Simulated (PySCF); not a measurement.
## The first ionisation energy along the noble gases

Calculated with PySCF 2.14 from differences of total energies of unrestricted determinants, without spin-orbit coupling. Values in eV. The last column holds reference values (NIST; (s) semi-empirical, (t) theoretical, else measured). Unmarked ones compare directly (S terms, centres of terms, or small fine structure); those marked * lie between the lowest fine-structure levels and include a spin-orbit shift.

| element | configurations | UHF | MP2 (valence) | SCS-MP2 (valence) | LDA | PBE | r2SCAN | reference |
| --- | --- | --- | --- | --- | --- | --- | --- | --- |
| He (aug-cc-pVDZ, non-relativistic) | 1s2 → 1s1 | 23.438 | 24.172 | 24.319 | 24.284 | 24.443 | 24.599 | 24.587 |
| Ne (aug-cc-pVDZ, non-relativistic) | [Ne] → [He] 2s2 2p5 | 19.850 | 21.611 | 21.466 | 22.269 | 21.749 | 21.629 | 21.597 |
| Ar (aug-cc-pV(D+d)Z, non-relativistic) | [Ar] → [Ne] 3s2 3p5 | 14.674 | 15.664 | 15.562 | 16.045 | 15.776 | 15.877 | 15.819 |
| Kr (aug-cc-pVDZ-PP with ECP10MDF, ECP) | [Kr] → [Ar] 3d10 4s2 4p5 | 13.151 | 13.958 | 13.877 | 14.338 | 14.061 | 14.213 | 14.222 |
| Xe (aug-cc-pVDZ-PP with ECP28MDF, ECP) | [Xe] → [Kr] 4d10 5s2 5p5 | 11.592 | 12.262 | 12.196 | 12.686 | 12.411 | 12.533 | 12.565 |
| Rn (aug-cc-pVDZ-PP with ECP60MDF, ECP) | [Rn] → [Xe] 4f14 5d10 6s2 6p5 | 10.891 | 11.509 | 11.456 | 12.011 | 11.710 | 11.787 | 10.748 * |

| method | elements | mean error (eV) | mean absolute error (eV) | largest error (eV) |
| --- | --- | --- | --- | --- |
| UHF | 5 | -1.217 | 1.217 | -1.747 |
| MP2 (valence) | 5 | -0.225 | 0.230 | -0.415 |
| SCS-MP2 (valence) | 5 | -0.274 | 0.274 | -0.369 |
| LDA | 5 | 0.166 | 0.288 | 0.672 |
| PBE | 5 | -0.070 | 0.131 | -0.160 |
| r2SCAN | 5 | 0.012 | 0.029 | 0.058 |

Errors include the incompleteness of the basis and the frozen core.

"Valence" correlates the outer s and p shells and, in groups 3 to 12 and the f block, the outer d or f shell, open or full, or the next shell where the ion has no valence electron left; the wider scheme adds the next inner shell.
